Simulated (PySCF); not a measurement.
Point groups of optimised structures. Method: PBE0-D3(BJ)/def2-SVP geometry optimisation, gas phase (PySCF). The symmetry is that of the one conformer found, every atom within 0.08 Å of its image; none is proved a minimum here. Atoms past krypton carry def2 core potentials.

Question: Point group, rotor type and polarity of `[SiH3:1][C:2]#[C:3][GeH2:4][CH2:5][Cl:6]` with C3–Ge4–C5–Cl6 180°?

Answer: Cs; near-prolate asymmetric top; symmetry number 1; 2 operations, which sort the 13 atoms into 10 sets; dipole 1.24 D, in the ab plane, which is the mirror.

Question: Point group, rotor type and polarity of `[CH3:1][CH2:2][PH:3][CH2:4][CH3:5]` with C1–C2–P3–C4 169°, C2–P3–C4–C5 -169°?

Answer: Cs; near-prolate asymmetric top; symmetry number 1; 2 operations, which sort the 16 atoms into 9 sets; dipole 1.33 D, in the bc plane, which is the mirror; heavy atoms equivalent by symmetry: C1/C5, C2/C4.

Question: Point group, rotor type and polarity of `[CH2:1]=[CH:2][CH2:3][CH2:4][O:5][GeH3:6]` with C1–C2–C3–C4 118°, C2–C3–C4–O5 176°, C3–C4–O5–Ge6 175°?

Answer: C1; near-prolate asymmetric top; symmetry number 1; this conformer is chiral (no improper operation); dipole 1.13 D; A, B, C = 12894, 637.3, 631.2 MHz.

Question: Point group, rotor type and polarity of Au(CO)(vinyl) (`C=[CH][Au]<-[C-]#[O+]`)?

Answer: Cs; near-prolate asymmetric top; symmetry number 1; 2 operations, which sort the 8 atoms into 8 sets; dipole 2.13 D, in the ab plane, which is the mirror; A, B, C = 34830, 1346, 1296 MHz.

Question: 1-bromo-3-chlorobenzene (`ClC1=CC(Br)=CC=C1`): symmetry, top, dipole?

Answer: Cs; near-prolate asymmetric top; symmetry number 1; 2 operations, which sort the 12 atoms into 12 sets; dipole 1.48 D, in the ab plane, which is the mirror; A, B, C = 2574, 568.0, 465.3 MHz.

Question: `N#C`: symmetry, top, dipole?

Answer: C∞v; linear; symmetry number 1; dipole 2.90 D, along the axis.

Run times: 6 timed runs behind this (PBE0-D3(BJ)/def2-SVP geometry optimisation; inputs of 3 to 16 atoms) needed 2.9 to 93 s of wall time each (median 45 s), on one thread of various Arm Neoverse and Intel Xeon processors (where recorded). Some hosts were shared with other jobs, which can slow a run.
